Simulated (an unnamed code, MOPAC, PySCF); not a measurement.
Gas-phase reaction in SMILES: C#C (C2H2) [acetylene] -> [C-]#C + H+

Wanted: gas-phase deprotonation energy (enthalpy at 298 K), in kcal/mol. Set-up: 6-31G* and kin with 6d, 5d where marked; non-relativistic; frozen cores in correlated levels; no dispersion term unless named; spin-orbit terms left out. CBS(X,Y): correlation extrapolated as X^-3; Hartree-Fock from the larger set. First-principles rows: single points at B3LYP-D3(BJ) geometries (unnamed code), with unscaled harmonic terms from B3LYP/6-31G* at its own minima. Semi-empirical rows: MOPAC heats of formation at their own minima for 298 K, the proton's as measured. Sets without +, aug- or the D of def2-TZVPD hold no diffuse functions, which anions need.

```json
[
 {"species": "C#C (C2H2)", "coefficient": "-1", "E at M06-2X/6-31G* (5d) (PySCF), Eh": "-77.28639", "E at PBE/def2-TZVPD (unnamed code), Eh": "-77.25138", "H(298 K) - E, kcal/mol": "19.14", "heat of formation at MNDO (MOPAC), kcal/mol": "57.87"},
 {"species": "[C-]#C", "coefficient": "+1", "E at M06-2X/6-31G* (5d) (PySCF), Eh": "-76.64775", "E at PBE/def2-TZVPD (unnamed code), Eh": "-76.64031", "H(298 K) - E, kcal/mol": "11.44", "heat of formation at MNDO (MOPAC), kcal/mol": "104.73"},
 {"species": "H+", "coefficient": "+1", "E at M06-2X/6-31G* (5d) (PySCF), Eh": "0.00000", "E at PBE/def2-TZVPD (unnamed code), Eh": "0.00000", "H(298 K) - E, kcal/mol": "1.48", "heat of formation at MNDO (MOPAC), kcal/mol": "365.69"}
]
```

Coupled cluster (unnamed code) is a level with limits of its own, used here on species with T1 under 0.025 (0.045 for open shells) and stable references: CCSD(T)/CBS(aug-cc-pVTZ,aug-cc-pVQZ). Value to compare with, CCSD(T)/CBS(aug-cc-pVTZ,aug-cc-pVQZ) (unnamed code): 378.0 kcal/mol. 1 Eh = 627.5095 kcal/mol.

Task: Work the quantity out at each level, and compare with CCSD(T)/CBS(aug-cc-pVTZ,aug-cc-pVQZ) (unnamed code).

Result: 
- M06-2X/6-31G* (5d): the sum of coefficient times E is 0.63864 Eh, or 400.75 kcal/mol; the thermal terms add -6.22. Result: 394.5 kcal/mol. Its difference against CCSD(T)/CBS(aug-cc-pVTZ,aug-cc-pVQZ) (unnamed code) is 16.5 kcal/mol.
- PBE/def2-TZVPD: the sum of coefficient times E is 0.61107 Eh, or 383.45 kcal/mol; the thermal terms add -6.22. Result: 377.2 kcal/mol. Its difference against CCSD(T)/CBS(aug-cc-pVTZ,aug-cc-pVQZ) (unnamed code) is -0.8 kcal/mol.
- MNDO: the sum of coefficient times heat of formation is 412.55 kcal/mol; it needs no thermal term. Its difference against CCSD(T)/CBS(aug-cc-pVTZ,aug-cc-pVQZ) (unnamed code) is 34.6 kcal/mol.
